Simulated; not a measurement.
Compare A (`C1OCOCO1`) with its isomer B (`O=CCOCO`).

Computed with an electronic-structure code on PBE0-D4/def2-TZVP structures; ΔE is electronic, products minus reactants. CBS: MP2 limit from def2 TZ/QZ plus the TZ coupled-cluster correction, frozen cores. DFT in def2-TZVPP. B3LYP here is the variant with VWN-RPA as its local correlation; programs differ in this. Each species was taken in one conformer, which may not be the lowest.

A:

Z-matrix (Å, degrees):
```
C
O 1 1.404
O 1 1.404 2 110.9
H 1 1.097 2 106.1 3 121.4
H 1 1.097 2 111.6 3 -118.1
C 2 1.398 1 110.4 3 31.9
C 3 1.398 1 110.4 2 31.7
O 6 1.407 2 110.7 1 -67.1
H 6 1.100 2 110.3 1 54.7
H 6 1.090 2 107.7 1 175.0
H 7 1.089 3 107.7 1 175.1
H 7 1.100 3 110.3 1 54.7
```

B:

Z-matrix (Å, degrees):
```
C
C 1 1.512
O 1 1.404 2 113.8
H 1 1.097 2 108.8 3 -126.0
H 1 1.096 2 107.0 3 117.8
O 2 1.198 1 123.2 3 163.0
H 2 1.111 1 114.7 3 -19.8
C 3 1.397 1 113.5 2 -82.3
O 8 1.395 3 113.3 1 65.0
H 8 1.096 3 110.4 1 -53.1
H 8 1.094 3 105.3 1 -171.9
H 9 0.962 8 108.7 3 70.7
```

Question: Which isomer does CCSD(T)/CBS put lower? Give the gap. (Best estimate.)

Answer: The calculation gave: B, by 18.0 kJ/mol.

Question: Give E(B) − E(A) in kJ/mol with CCSD/def2-TZVPP, MP2/def2-TZVPP, HF/def2-TZVPP, PBE0-D4, r2SCAN-D4, ωB97M-V, B3LYP-D4. (Best estimate.)

Answer: Computed: CCSD/def2-TZVPP -16.3, MP2/def2-TZVPP -18.4, HF/def2-TZVPP -21.3, PBE0-D4 -10.6, r2SCAN-D4 -16.6, ωB97M-V -16.5, B3LYP-D4 -28.0. None reverses the order clearly.

Largest T1 diagnostic: 0.014.

From PBE to PBE0 (25 % exact exchange), in def2-TZVPP and without D4, E(B) − E(A) moves by +14.0 kJ/mol. The D4 term adds +3.5 kJ/mol with B3LYP and +1.5 kJ/mol with PBE0; it sums over pairs of atoms, weighted by their polarisabilities, and B3LYP, whose exchange is more repulsive, gets the larger term.

Wall-clock times of runs on species here (12 atoms): PBE0-D4/def2-TZVPP single point (2 runs), 3 to 4.2 s each on 2 to 4 threads; B3LYP-D4/def2-TZVPP single point (2 runs), 5.5 to 7 s each on 2 to 4 threads; wB97M-V/def2-TZVPP single point (2 runs), 12 to 15 s each on 2 to 4 threads; CCSD(T)/def2-TZVPP single point (2 runs), 6.5 s to 5.6 min each on 2 to 4 threads, plus one NVIDIA H100 GPU for one of the runs. They ran on AMD EPYC 7R13 or Arm Neoverse V1. The hosts and some GPUs were shared with other jobs. The program was a development build.
